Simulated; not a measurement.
**How the lattice parameter c of omega Ti moves with the method**

No measured value is used here.

```csv
level (code),value (Å)
LDA,2.770
PBE,2.833
PBEsol,2.799
r²SCAN,?
```

### Question
Some entries are withheld; supply them.

### Answer

- r²SCAN, value (Å): 2.826

The program's density-functional and Hartree–Fock values are scalar-relativistic unless marked +SOC, with PAW data made under PBE.

Omega Ti is a known hexagonal phase of titanium (P6/mmm, three atoms per cell). Its cell was relaxed at each level.
